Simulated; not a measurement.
# MgNaH (singlet): wave-function methods side by side at distance Na1–Mg2 = 8.257 Å, cc-pVTZ

An exercise on one series of results from a longer session: the logs are not shown, and one member is left open.

The runs use an electronic-structure code, Gaussian basis; cc-pVTZ, core rule «outside noble gas», up to 10 orbitals frozen.

Plan: UHF; CCSD(T) on RHF; CCSD(T) on UHF; BCCD(T) on RHF; CCSDT(Q) on RHF; CCSDT(Q) on UHF; Full CI.

40 further runs of the same task are left out: 23 for a known fault of the program, 13 that didn't finish, 4 set aside as unsound or not needed. Runs told in other sessions of the task aren't counted.

**The geometry**

The geometry derives from a PBE0/def2-TZVP stationary point (not a proven minimum). One bond is set to the value named and the two fragments are kept rigid.

3 atoms, charge 0, spin multiplicity 1.

Atoms are counted from 1 here; the program's logs count them from 0.

Bond lengths: Mg2–H3 1.747 Å.

The first run:

in.yaml reads:

```yaml
crystal:
  periodic: [false, false, false]
  atoms:
    - {symbol: Na, position_ang: [0.000000, 0.000000, 6.087133]}
    - {symbol: Mg, position_ang: [0.000000, 0.000000, -2.169867]}
    - {symbol: H, position_ang: [0.000000, 0.000000, -3.917267]}
basis:
  gaussian: {orbitals: cc-pVTZ}
magnetization: {spin_polarized: true, initial_magnetization: 0}
hamiltonian: {xc: hf}
output: {orbitals: {seedname: orbitals}}
```

On the command line:

```sh
dft run in.yaml --threads 1 --pin off --events-out ev --progress --plain --max-ram 2393MiB
```

Among the steps run: UHF; CCSD(T) on RHF; CCSD(T) on UHF; BCCD(T) on RHF; CCSDT(Q) on RHF; CCSDT(Q) on UHF; Full CI.

One of the session's tables, all rows but one given; the rest of the session is left out.

It belongs to the step «Misses and costs». 

| method | from FCI (meV) |
| --- | --- |
| RHF | +3225.8 |
| UHF | +1128.1 |
| RMP2 | +1050.8 |
| UMP2 | +291.8 |
| RCCSD | +152.3 |
| UCCSD | ? |
| RCCSD(T) | -63.8 |
| UCCSD(T) | +3.4 |
| BCCD(T) | -40.0 |
| RCCSDT | +0.3 |
| UCCSDT | -2.4 |
| RCCSDT(Q) | +0.6 |
| UCCSDT(Q) | -2.4 |
| FCI | 0 |

**Question.** Estimate the row for UCCSD.

**Answer.** from FCI (meV): +16.7. In the column «from FCI (meV)» it lies between UCCSD(T) (+3.4) and RCCSD (+152.3).

The program flags RCCSD(T), BCCD(T), RCCSDT(Q) as in doubt (see the logs), so those rows may rest on another solution.

To keep in mind: The determinant of CCSD(T) (⟨S²⟩ 1.01) is far from a pure spin state, so its energy mixes those of several spin states; high orders of coupled cluster remove much of that, low ones don't. The report flags that the cluster equations may have other roots. The determinant of CCSDT(Q) (⟨S²⟩ 1.01) is far from a pure spin state, so its energy mixes those of several spin states; high orders of coupled cluster remove much of that, low ones don't. The program flags RCCSD(T), BCCD(T), RCCSDT(Q) as in doubt, so those rows may rest on another solution. RCCSD(T), BCCD(T), UCCSDT, UCCSDT(Q) fall below full CI: unrestricted runs freeze a spin-polarised core, another one than full CI's, and coupled cluster isn't variational. Restricted and unrestricted rows rest on different reference determinants; a gap between their highest levels can come from leftover correlation error, from unlike frozen cores or from another state. Warnings in the runs' records: large orbital response.

Cost: 7 timed runs behind this (inputs of 3 atoms) took 2.4 s to 2.1 min of wall time each (median 30 s), on one thread of Arm Neoverse N1. For example: BCCD(T)/cc-pVTZ, 11 s; CCSD(T)/cc-pVTZ (2 runs), 15 to 30 s each; CCSDT(Q)/cc-pVTZ (2 runs), 41 s to 2.1 min each. This isn't a like-for-like benchmark. The hosts were shared, and the program was a development build.
